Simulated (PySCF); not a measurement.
**Spin-rotation constants: 1-cyclopropylethanol, C$_{5}$H$_{10}$O**

Geometry (Å), atoms numbered from 1 in this order:
```xyz
16

C     1.951    0.185   -0.021
C     0.654   -0.620    0.093
O     0.722   -1.814   -0.661
C    -0.537    0.228   -0.311
C    -1.918   -0.171    0.115
C    -1.268    1.034    0.719
H     2.798   -0.431    0.269
H     1.906    1.056    0.626
H     2.099    0.520   -1.047
H     0.525   -0.961    1.126
H     0.812   -1.583   -1.593
H    -0.436    0.665   -1.300
H    -2.732   -0.025   -0.579
H    -2.018   -1.056    0.725
H    -0.931    0.969    1.743
H    -1.633    2.012    0.444
```

The calculation used GIAO B3LYP/pcSseg-1 magnetisability, rotational g tensor and spin-rotation constants, non-relativistic, gas phase (PySCF). Geometry: GFN2-xTB.

Q: Give the nuclear spin-rotation constants along the inertial axes (H = +C I·J) beside the isotropic shieldings.

A: Rotational constants 6.0606, 2.6240, 2.0288 GHz. A star marks the isotopologue with that one atom substituted, in its own axes.
```
atom  isotope  Caa (kHz)  Cbb (kHz)  Ccc (kHz)  mean (kHz)  σ (ppm)
  H7       1H      0.005     -0.290     -0.165      -0.150     30.2
  H8       1H     -0.507     -0.017     -0.214      -0.246     30.4
  H9       1H     -0.703     -0.301      0.054      -0.317     30.9
 H10       1H     -0.613     -0.318      0.104      -0.276     29.2
 H11       1H     -0.801     -0.353      0.014      -0.380     31.9
 H12       1H     -0.651     -0.324      0.028      -0.316     31.5
 H13       1H     -0.409     -0.211     -0.131      -0.250     31.3
 H14       1H     -0.651     -0.180     -0.074      -0.302     31.3
 H15       1H     -0.663     -0.246     -0.037      -0.316     31.8
 H16       1H     -0.409     -0.179     -0.158      -0.249     31.3
  C1     13C*      0.972      0.387      0.370       0.576    153.9
  C2     13C*      1.411      0.635      0.528       0.858    100.7
  O3     17O*     -0.768     -0.335     -0.195      -0.433    253.5
  C4     13C*      1.072      0.457      0.258       0.596    157.6
  C5     13C*      0.738      0.479      0.174       0.464    176.0
  C6     13C*      0.738      0.459      0.186       0.461    176.4
```
For the geometry as given, no vibrational averaging.

Q: How do the rotational constants and the g tensor change when H7, H8, H9, H10, H11, H12, H13, H14, H15, H16 are replaced by deuterium?

A: Constants 4.6787, 2.1636, 1.7090 GHz; g 0.0039, 0.0021, 0.0003, against 0.0060, 0.0024, 0.0003 before.

Run time: the PySCF run behind this (16 atoms in its input) took 35 s of wall time on one thread of AMD EPYC 7R43, with a peak memory of 0.74 GiB. The host was shared with other jobs, which can slow a run.
